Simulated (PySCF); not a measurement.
Below is a simulated gas-phase C 1s photoelectron spectrum of lactonitrile (`C[C@H](O)C#N`).

Every computed line was given a Gaussian of 0.4 eV full width at half maximum and an area set by the number of equivalent atoms; the highest printed point is 100. Method used: delta-SCF UKS SCAN, pcX-2 on the ionised atom, pcseg-1 elsewhere, spin-free X2C in PySCF.

binding energy (eV), intensity and a bar:
```
    291.0          1 
    291.1          4 #
    291.2         14 ####
    291.3         38 ###########
    291.4         72 ######################
    291.5         98 #############################
    291.6         94 ############################
    291.7         63 ###################
    291.8         30 #########
    291.9         11 ###
    292.0          8 ##
    292.1         20 ######
    292.2         47 ##############
    292.3         82 ########################
    292.4        100 ##############################
    292.5         87 ##########################
    292.6         53 ################
    292.7         23 #######
    292.8          7 ##
    292.9          2 
    293.0          0 
    293.1          0 
    293.2          0 
    293.3          0 
    293.4          0 
    293.5          2 
    293.6          7 ##
    293.7         24 #######
    293.8         54 ################
    293.9         88 ##########################
    294.0        100 ##############################
    294.1         81 ########################
    294.2         46 ##############
    294.3         19 ######
    294.4          5 ##
    294.5          1
```

**Question.** Count the maxima, the lines and the sites behind this envelope.

**Answer.** The curve has 3 maxima (at 291.5, 292.4 and 294.0 eV). Under it lie 3 lines from 3 inequivalent carbon sites.

**Question.** Decompose the envelope and assign each component. Numbering: `[CH3:1][C@H:2]([OH:3])[C:4]#[N:5]`.

**Answer.** 
| position (eV) | relative area | line | atoms | environment |
| --- | --- | --- | --- | --- |
| 291.54 | 1 | C 1s | C1 | methyl carbon |
| 292.41 | 1 | C 1s | C4 | nitrile carbon |
| 293.99 | 1 | C 1s | C2 | carbinol carbon (C–OH) |

**Question.** What are the centre and the root-mean-square width of the whole band?

**Answer.** The area-weighted mean of the lines is 292.64 eV. Their own spread about it is 1.01 eV (rms) and each Gaussian has σ = 0.4/2.355 = 0.17 eV; the variances add, which gives 1.03 eV.

The listed C 1s values span 2.45 eV, from C1 (bonded to C and 3 H) to C2 (bonded to O, 2 C and H).

Shake-up satellites, vibrational structure and lifetime widths aren't simulated. One conformer (not necessarily the lowest) at the GFN2-xTB geometry, without solvent, vibrations or thermal averaging.

The values belong to the conformer `[CH3:1][C@H:2]([OH:3])[C:4]#[N:5]`: H–O3–C2–C1 -61°.

The PySCF run behind this (10 atoms in its input) needed 17 s of wall time on one thread (processor not recorded).
